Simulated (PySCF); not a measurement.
```xyz
10

C      0.2261    -0.9969     0.1380
C      1.0730     0.2345    -0.0640
C     -0.2261     0.9971    -0.1371
C     -1.0730    -0.2344     0.0649
H      0.4628    -2.0410     0.2806
H      1.7459     0.5017     0.7669
H      1.6951     0.2501    -0.9735
H     -0.4628     2.0406    -0.2827
H     -1.7448    -0.5015    -0.7668
H     -1.6962    -0.2503     0.9737
```

Charge 0, multiplicity 3.

### Question
Give the Mulliken and meta-Löwdin atomic charges from B3LYP-D3(BJ)/def2-TZVP run with PySCF.

### Answer

```tsv
atom	Mulliken (e)	meta-Löwdin (e)
C1	-0.17	-0.13
C2	-0.15	-0.21
C3	-0.17	-0.13
C4	-0.15	-0.21
H5	0.12	0.11
H6	0.10	0.11
H7	0.10	0.11
H8	0.12	0.11
H9	0.10	0.11
H10	0.10	0.11
```
